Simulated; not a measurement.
We consider chalcopyrite AgGaSe2, described by rVV10 (PAW).

Numerical settings: plane-wave cutoff 520 eV, 8×8×8 k mesh, Fermi–Dirac smearing 0.01 eV, no spin polarisation, scalar-relativistic PAW data made under PBE.

Properties against volume:

Shape and atoms are relaxed at each volume.

| V (Å³/atom) | P (GPa) | c (Å) | a (Å) |
|---|---|---|---|
| 24.966 | 2.32 | 11.028 | 6.018 |
| 25.486 | 1.10 | 11.152 | 6.047 |
| 26.006 | 0.01 | 11.250 | 6.082 |
| 26.526 | -0.97 | 11.341 | 6.118 |
| 27.046 | -1.84 | 11.437 | 6.151 |

Note: the bulk modulus comes from volumes at which shape and atoms were relaxed.

The program is a code for electronic structure.
